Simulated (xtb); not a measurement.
xtb input (GFN2-xTB):

```bash
xtb mol.xyz --gfn 2 --ohess tight --chrg -1 --uhf 0
```
mol.xyz:
```
13

C      0.76312954     1.82722857    -0.03926465
C      0.81095342     0.31495710    -0.07734830
C     -0.60314702    -0.30482955    -0.05356048
C     -0.59424160    -1.80320083    -0.09954349
H      1.81983739     2.20074972    -0.06732218
H     -1.63063555    -2.23867017    -0.04266782
H      0.27381064     2.21960823     0.79408140
H      0.29425578     2.21015446    -0.94742106
H     -0.08359902    -2.20221561     0.83575140
H     -0.07317789    -2.22220698    -0.92318323
H      1.31428686    -0.10969530     0.84580172
H     -1.13701869     0.02963518    -0.91322028
H     -1.18543108     0.09428374     0.77445464
```

End of the output:

```
   ------------------------------------------------------------------------

         :::::::::::::::::::::::::::::::::::::::::::::::::::::
         ::                  THERMODYNAMIC                  ::
         :::::::::::::::::::::::::::::::::::::::::::::::::::::
         :: total free energy         -13.146355396216 Eh   ::
         ::.................................................::
         :: total energy              -13.230392867183 Eh   ::
         :: zero point energy           0.112015916513 Eh   ::
         :: G(RRHO) w/o ZPVE           -0.027978445546 Eh   ::
         :: G(RRHO) contrib.            0.084037470967 Eh   ::
         :::::::::::::::::::::::::::::::::::::::::::::::::::::

optimized geometry written to: xtbopt.xyz

           -------------------------------------------------
          | TOTAL ENERGY              -13.230392867183 Eh   |
          | TOTAL ENTHALPY            -13.111634001100 Eh   |
          | TOTAL FREE ENERGY         -13.146355396216 Eh   |
          | GRADIENT NORM               0.000232593101 Eh/α |
          | HOMO-LUMO GAP               9.001552579829 eV   |
           -------------------------------------------------

------------------------------------------------------------------------
------------------------------------------------------------------------
 total:
 SCF:
Note: The following floating-point exceptions are signalling: IEEE_UNDERFLOW_FLAG IEEE_DENORMAL
normal termination of xtb
 ANC optimizer:
 analytical hessian:
```
